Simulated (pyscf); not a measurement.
Structures and frequencies: ωB97X-D3(BJ)/def2-SVP in PySCF.

### Question
PBE/def2-TZVP puts the barrier of O=Cr(=O)(F)–F + H₂S → O=Cr(=O)(F)–SH + HF (four-centre exchange; singlet surface; Cr–F, H–S broken, Cr–S, F–H formed) at 0.45 eV and the reaction energy at +0.04 eV, from the separated reactants. What do B3LYP-D3(BJ)/def2-TZVP, PBE0-D3(BJ)/def2-TZVP, ωB97M-D3(BJ)/def2-TZVP give on the same structures?

### Answer
B3LYP-D3(BJ): ΔE‡ = 0.56 eV, ΔE = -0.04 eV; PBE0-D3(BJ): ΔE‡ = 0.50 eV, ΔE = -0.08 eV; ωB97M-D3(BJ): ΔE‡ = 0.67 eV, ΔE = +0.01 eV. PBE's barrier lies under all of them, by 0.04 to 0.22 eV. Its reaction energy lies over all of them, by 0.03 to 0.13 eV. One saddle was located; it need not be the lowest between these sides.
